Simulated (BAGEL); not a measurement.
# C2H3F2O (SMILES [CH2]OC(F)F): UHF/6-31G(d) (density fitting with qzvpp-jkfit, spherical functions)

What is the vertical ionisation energy of C2H3F2O at UHF/6-31G* (density fitting with qzvpp-jkfit, spherical functions)? 

The results are computed with BAGEL 1.2.2.

7 further runs of the same task are left out: 3 that didn't finish, 4 set aside as unsound or not needed.

## Step 1: Starting point

C2H3F2O has 8 atoms, charge 0, and is taken as a doublet. SMILES: `[CH2]OC(F)F`. Geometry: relaxed at GFN2-xTB. This is one conformer, not always the lowest.

Bond lengths: C1–O2 1.370 Å, O2–C3 1.349 Å, C3–F4 1.346 Å, C3–F5 1.354 Å, C1–H6 1.071 Å, C1–H7 1.066 Å, C3–H8 1.106 Å. Angles: C1–O2–C3 118.2°, O2–C3–F4 109.7°, O2–C3–F5 110.4°, F4–C3–F5 105.6°, O2–C1–H6 120.6°, O2–C1–H7 114.3°, O2–C3–H8 114.6°, F4–C3–H8 108.4°, F5–C3–H8 107.7°, H6–C1–H7 125.1°.

## Step 2: The energy at UHF/6-31G(d) (density fitting with qzvpp-jkfit, spherical functions)

The input, calc.json:

```json
{ "bagel": [

{
  "title": "molecule",
  "basis": "6-31gs.json",
  "df_basis": "qzvpp-jkfit",
  "angstrom": true,
  "geometry": [
    { "atom": "C", "xyz": [   -0.394400,    1.317100,    0.008110 ] },
    { "atom": "O", "xyz": [    0.394230,    0.332790,    0.541790 ] },
    { "atom": "C", "xyz": [    0.283620,   -0.914450,    0.040940 ] },
    { "atom": "F", "xyz": [    0.167370,   -1.799150,    1.049030 ] },
    { "atom": "F", "xyz": [    1.414810,   -1.261030,   -0.617660 ] },
    { "atom": "H", "xyz": [   -1.083430,    1.095960,   -0.781360 ] },
    { "atom": "H", "xyz": [   -0.215540,    2.288240,    0.410790 ] },
    { "atom": "H", "xyz": [   -0.566650,   -1.059450,   -0.651630 ] }
  ]
},
{
  "title": "uhf",
  "nopen": 1
},
{
  "title": "print",
  "file": "orbitals.molden",
  "orbitals": true
}

]}
```

The basis set 6-31G* is read from a file made from the Basis Set Exchange's data (not shown).

On the command line:

```console
$ BAGEL_NUM_THREADS=1 BAGEL calc.json > calc.out
```

Output:

```text
* using 1 threads per process

  ===============================================================
  ===============================================================

  *** Geometry ***

  { "atom" : "C", "xyz" : [     -0.745308,      2.488958,      0.015326 ] },
  { "atom" : "O", "xyz" : [      0.744987,      0.628882,      1.023835 ] },
  { "atom" : "C", "xyz" : [      0.535964,     -1.728060,      0.077365 ] },
  { "atom" : "F", "xyz" : [      0.316283,     -3.399901,      1.982379 ] },
  { "atom" : "F", "xyz" : [      2.673603,     -2.383001,     -1.167208 ] },
  { "atom" : "H", "xyz" : [     -2.047386,      2.071064,     -1.476556 ] },
  { "atom" : "H", "xyz" : [     -0.407312,      4.324147,      0.776281 ] },
  { "atom" : "H", "xyz" : [     -1.070813,     -2.002070,     -1.231402 ] },

  Number of auxiliary basis functions:      435

  Since a DF basis is specified, we compute 2- and 3-index integrals:
    o Being stored without compression. Storage requirement is 0.020 GB

  Number of basis functions:       76
  Number of electrons      :       41

    * METHOD: MOLECULE                             0.16

  *** Open-shell HF ***

  === Nuclear Repulsion ===
   188.6135832539

      * DIIS with orbital gradients will be used.

  === UHF iteration (6-31gs.json) ===
      0       -350.92378868          0.04754936           0.08
      1       -351.08586970          0.02902125           0.08
      2       -351.13340554          0.01697324           0.08
      3       -351.15829717          0.00100716           0.08
      4       -351.15873420          0.00022513           0.09
      5       -351.15878663          0.00010356           0.08
      6       -351.15880719          0.00003952           0.08
      7       -351.15881199          0.00001584           0.11
      8       -351.15881310          0.00000751           0.08
      9       -351.15881347          0.00000186           0.08
     10       -351.15881351          0.00000064           0.08
     11       -351.15881351          0.00000028           0.08
     12       -351.15881351          0.00000012           0.08
     13       -351.15881351          0.00000006           0.08
     14       -351.15881351          0.00000003           0.08
     15       -351.15881351          0.00000001           0.08
     16       -351.15881351          0.00000001           0.08
    * SCF iteration converged.

    * S^2 (UHF) is 0.7628

    * Permanent dipole moment:
           (    0.890608,    -0.661823,     0.579132) a.u.

    * METHOD: UHF                                  1.56

    * METHOD: PRINT                                0.01

  ===============================================================
```

Wall time 2 s (1 thread of Arm Neoverse V2, shared host); peak memory 0.092 GiB.

## Step 3: The singlet cation

The input, hf.json:

```json
{ "bagel" : [

{
  "title" : "molecule",
  "basis" : "6-31gs.json",
  "df_basis" : "qzvpp-jkfit",
  "angstrom" : true,
  "geometry" : [
    { "atom" : "C", "xyz" : [   -0.394400,    1.317100,    0.008110 ] },
    { "atom" : "O", "xyz" : [    0.394230,    0.332790,    0.541790 ] },
    { "atom" : "C", "xyz" : [    0.283620,   -0.914450,    0.040940 ] },
    { "atom" : "F", "xyz" : [    0.167370,   -1.799150,    1.049030 ] },
    { "atom" : "F", "xyz" : [    1.414810,   -1.261030,   -0.617660 ] },
    { "atom" : "H", "xyz" : [   -1.083430,    1.095960,   -0.781360 ] },
    { "atom" : "H", "xyz" : [   -0.215540,    2.288240,    0.410790 ] },
    { "atom" : "H", "xyz" : [   -0.566650,   -1.059450,   -0.651630 ] }
  ]
},
{
  "title" : "hf",
  "charge" : 1
},
{
  "title" : "print",
  "file" : "orbitals.molden",
  "orbitals" : true
}

]}
```

The basis set 6-31G* is read from a file made from the Basis Set Exchange's data (not shown).

On the command line:

```console
$ BAGEL_NUM_THREADS=1 BAGEL hf.json > hf.out
```

Output:

```text
* using 1 threads per process

  ===============================================================
  ===============================================================

  *** Geometry ***

  { "atom" : "C", "xyz" : [     -0.745308,      2.488958,      0.015326 ] },
  { "atom" : "O", "xyz" : [      0.744987,      0.628882,      1.023835 ] },
  { "atom" : "C", "xyz" : [      0.535964,     -1.728060,      0.077365 ] },
  { "atom" : "F", "xyz" : [      0.316283,     -3.399901,      1.982379 ] },
  { "atom" : "F", "xyz" : [      2.673603,     -2.383001,     -1.167208 ] },
  { "atom" : "H", "xyz" : [     -2.047386,      2.071064,     -1.476556 ] },
  { "atom" : "H", "xyz" : [     -0.407312,      4.324147,      0.776281 ] },
  { "atom" : "H", "xyz" : [     -1.070813,     -2.002070,     -1.231402 ] },

  Number of auxiliary basis functions:      435

  Since a DF basis is specified, we compute 2- and 3-index integrals:
    o Being stored without compression. Storage requirement is 0.020 GB

  Number of basis functions:       76
  Number of electrons      :       41

    * METHOD: MOLECULE                             0.16

  *** RHF ***

  === Nuclear Repulsion ===
   188.6135832539

      * DIIS with orbital gradients will be used.

  === RHF iteration (6-31gs.json) ===
      0       -350.57265354          0.02618141           0.03
      1       -350.76251371          0.01622242           0.03
      2       -350.85283985          0.00186665           0.03
      3       -350.85490762          0.00059386           0.03
      4       -350.85507323          0.00022700           0.03
      5       -350.85510121          0.00006309           0.03
      6       -350.85510460          0.00002375           0.03
      7       -350.85510515          0.00000642           0.03
      8       -350.85510519          0.00000370           0.03
      9       -350.85510520          0.00000168           0.03
     10       -350.85510520          0.00000077           0.03
     11       -350.85510520          0.00000032           0.03
     12       -350.85510520          0.00000010           0.03
     13       -350.85510520          0.00000003           0.03
     14       -350.85510520          0.00000001           0.03
     15       -350.85510520          0.00000001           0.03
    * SCF iteration converged.

    * Permanent dipole moment:
           (    1.999399,    -3.212455,     0.839209) a.u.

    * METHOD: HF                                   0.64

    * METHOD: PRINT                                0.01

  ===============================================================
```

It took 1.1 s on 1 thread of Arm Neoverse V2, shared host; peak memory 0.094 GiB.

## Step 4: Summary of results

Level: UHF/6-31G* (density fitting with qzvpp-jkfit, spherical functions).

| quantity | value |
| --- | --- |
| doublet C2H3F2O: total energy | -351.15881 Eh |
| doublet C2H3F2O: dipole moment | 3.18 D |
| doublet C2H3F2O: ⟨S²⟩ | 0.763 |
| singlet cation: total energy | -350.85511 Eh |
| singlet cation: HOMO energy | -21.15 eV |
| singlet cation: LUMO energy | -6.71 eV |
| singlet cation: HOMO–LUMO gap | 14.45 eV |
| vertical ionisation energy (to the singlet cation) | 8.264 eV |

In words: The vertical ionisation energy comes to 8.26 eV (797 kJ/mol). Only the singlet of the ionised species was computed; a triplet could lie lower.
